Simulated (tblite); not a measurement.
**NSF3 (thiazyl trifluoride) at IPEA1-xTB (scan kind bond, scan relaxed yes)**

We compute an energy scan of NSF3 (thiazyl trifluoride). Input form: an ASE script.

The results are computed with tblite 0.8.0.

11 further runs of the same task are left out: 6 that didn't finish, 5 set aside as unsound or not needed.

### Step 1. The molecule

NSF3: 5 atoms, total charge 0, spin state singlet. As SMILES, `N#S(F)(F)F`. The coordinates come from a GFN2-xTB relaxation.

Bond lengths: N1–S2 1.414 Å, S2–F3 1.622 Å, S2–F4 1.623 Å, S2–F5 1.622 Å. Angles: N1–S2–F3 123.3°, N1–S2–F4 123.2°, N1–S2–F5 123.3°, F3–S2–F4 92.8°, F3–S2–F5 92.8°, F4–S2–F5 92.8°.

### Step 2. The energy along one coordinate at IPEA1-xTB (scan kind bond, scan relaxed yes)

xtb_job.py reads:

```python
import json
import numpy as np
from ase import Atoms
from ase.units import Bohr
from tblite.ase import TBLite
from ase.units import kcal, mol as mol_
from ase.units import Debye
from ase.optimize import LBFGS
from ase.constraints import FixInternals
from ase.io import write

molecule = Atoms(["N", "S", "F", "F", "F"], positions=Bohr * np.array([
    [-0.676673, -0.008863, 3.072997],
    [-0.100722, -0.000605, 0.463966],
    [2.003412, -1.837267, -0.800904],
    [-2.170464, -0.621399, -1.712999],
    [0.944447, 2.468115, -1.023060],
]))
start = molecule.get_positions()

molecule.calc = TBLite(method="IPEA1-xTB", charge=0, verbosity=0)
ids, moving = [1, 0], [0]
values = np.linspace(1.13, 2.26, 8)
energies, frames = [], []
for val in values:
    molecule.set_constraint()
    molecule.set_distance(*ids, val, fix=0, indices=moving)
    molecule.set_constraint(FixInternals(bonds=[[val, ids]]))
    done = LBFGS(molecule, logfile=None).run(fmax=0.05, steps=100)
    energies.append(molecule.get_potential_energy())
    frames.append(molecule.copy())
    print(f"r = {val:.4f} angstrom  E = {energies[-1]:.6f} eV  converged {done}")
write("scan.xyz", frames)
energies = np.array(energies)
print("relative energies (kcal/mol):", np.round((energies - energies.min()) / (kcal / mol_), 3))
molecule.set_constraint()
json.dump(dict(energy=molecule.get_potential_energy(), forces=molecule.get_forces().tolist(), dipole=molecule.get_dipole_moment().tolist(), charges=molecule.get_charges().tolist(),
               symbols=molecule.get_chemical_symbols(), start=start.tolist(), final=molecule.positions.tolist(), scan_values=values.tolist(), scan_energies=energies.tolist(), frames=[a.positions.tolist() for a in frames]), open("results.json", "w"))
```

Started as:

```sh
$ python xtb_job.py
```

The log of the run:

```text
r = 1.1300 angstrom  E = -632.750689 eV  converged True
r = 1.2914 angstrom  E = -640.225952 eV  converged True
r = 1.4529 angstrom  E = -641.093574 eV  converged True
r = 1.6143 angstrom  E = -639.799211 eV  converged True
r = 1.7757 angstrom  E = -638.035694 eV  converged True
r = 1.9371 angstrom  E = -636.392054 eV  converged True
r = 2.0986 angstrom  E = -635.001888 eV  converged True
r = 2.2600 angstrom  E = -633.845139 eV  converged True
relative energies (kcal/mol): [192.391  20.008   0.     29.849  70.516 108.42  140.478 167.153]
```

Wall time 0.5 s (1 thread of Intel Xeon 6975P-C (Granite Rapids), shared host).

The scan, from its lowest point:

```csv
S2–N1 (Å),energy (kJ/mol)
1.130,805.0
1.291,83.7
1.453,0.0
1.614,124.9
1.776,295.0
1.937,453.6
2.099,587.8
2.260,699.4
```
